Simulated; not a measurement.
# CsCl-type TlBr

These are r²SCAN+SOC (PAW) values and carry that method's errors.

Run with plane-wave cutoff 560 eV, 8×8×8 k mesh, Fermi–Dirac smearing 0.01 eV, PAW data made under PBE.

Cell: measured lattice: a = b = c = 3.9800 Å, α = β = γ = 90.00°.

For CsCl-type TlBr, the band gap is 1.58 eV (indirect) and the smallest direct gap on the k points sampled is 2.07 eV. The Γ–Γ gap is 7.32 eV.

Note: cell and atoms aren't relaxed at this level.

Static lattice: no zero-point or thermal effects.

The result took around 60 core-seconds (rough).
